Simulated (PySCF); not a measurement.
## Partners of methanol

Gas-phase complexes of methanol, each in one structure from a short search with a few starts, optimised by PBE0-D3(BJ)/def2-SVPD or PBE0-D3(BJ)/def2-TZVPD; other ways of binding may lie lower. Energies in kcal/mol, wB97M-D3(BJ)/def2-TZVPD, counterpoise-corrected (PySCF): interaction is complex less parts frozen as they stand in it, binding adds what it costs to deform them. Contacts are written partner···methanol; electrostatic, Pauli and orbital are terms of the uncorrected same energy, whose rest is dispersion or correlation.

Frequency runs check only 2 of the 7 structures; these show no clear imaginary mode.

(1) Order these partners of methanol by binding energy, strongest first: methylamine, silanol, Be2+, Li+, hydrogen chloride, dinitrogen, carbon monoxide.

## Answers

(1) Be2+ (-171.9), Li+ (-38.4), methylamine (-7.3), silanol (-6.8), hydrogen chloride (-6.2), carbon monoxide (-1.9), dinitrogen (-1.2).
```tsv
partner	contact	distance (Å)	binding	interaction	electrostatic	Pauli	orbital
Be2+	Be···O	1.45	-171.9	-181.5	-98.0	51.0	-132.9
Li+	Li···O	1.81	-38.4	-38.8	-34.8	14.1	-17.3
methylamine	N···H	1.85	-7.3	-7.7	-15.4	16.5	-7.4
silanol	H···O	1.80	-6.8	-6.9	-11.9	11.9	-5.5
hydrogen chloride	H···O	1.73	-6.2	-6.7	-14.7	18.4	-9.2
carbon monoxide	C···H	2.31	-1.9	-1.9	-3.0	3.2	-1.5
dinitrogen	N···H	2.36	-1.2	-1.2	-1.5	1.5	-0.7
```

Multiply charged ions in the gas phase bind far more strongly than in solution.

Cost: 9 timed runs behind this (inputs of 7 to 13 atoms) needed 10 s to 6 min of wall time each (median 40 s), on one thread of various AMD EPYC and Arm Neoverse processors. The hosts were shared with other jobs, which can slow a run.
